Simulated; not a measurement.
Pulling on the F1–F2 bond in F2 (multiplicity 1 held). Energies count from the point at 1.396 Å.


Unrestricted levels (U-) break spin symmetry where that is lower. Active spaces are followed from rest. Levels need not reach the same state.

Cores are frozen in the correlated methods.

Run with an electronic-structure code (Gaussian orbitals).

Energies in kcal/mol.

```tsv
R (Å)	U-PBE/cc-pVTZ	U-MP2/cc-pVTZ	U-CCSD(T)/cc-pVTZ	CASSCF(14,8)/cc-pVTZ	FIC-MRCISD on CASSCF(14,8)/cc-pVTZ	FIC-MRCISD+Q on CASSCF(14,8)/cc-pVTZ
1.117	67.9	39.6	64.0	67.9	63.8	64.4
1.257	13.7	-11.8	12.0	15.1	12.5	(withheld)
1.396	0.0	0.0	0.0	0.0	0.0	0.0
1.536	4.7	17.0	5.4	-0.1	3.1	3.3
1.676	16.2	19.7	17.1	4.4	10.6	11.2
1.885	31.3	18.9	30.1	11.0	20.7	21.8
2.095	42.9	17.9	33.5	14.9	26.5	27.9
2.444	50.6	17.0	33.9	17.4	30.3	31.9
2.793	52.8	16.7	33.6	17.8	31.1	(withheld)
3.212	53.6	16.7	33.7	17.8	31.2	32.9
3.770	54.0	16.8	33.8	17.8	31.3	(withheld)
4.469	54.1	16.9	33.9	17.9	31.3	33.1
5.586	54.1	16.9	33.9	17.9	31.3	33.1
```

Task: Some entries are withheld; supply them.

Result: 
- 3.770, FIC-MRCISD+Q on CASSCF(14,8)/cc-pVTZ: 33.0
- 1.257, FIC-MRCISD+Q on CASSCF(14,8)/cc-pVTZ: 12.6
- 2.793, FIC-MRCISD+Q on CASSCF(14,8)/cc-pVTZ: 32.8

Doubts at one or more of the structures used: a spin-contaminated determinant (U-PBE/cc-pVTZ, U-MP2/cc-pVTZ, U-CCSD(T)/cc-pVTZ); T1 above 0.05 (U-CCSD(T)/cc-pVTZ); the program's own flag: other amplitudes (U-CCSD(T)/cc-pVTZ).

The program is a code for electronic structure.
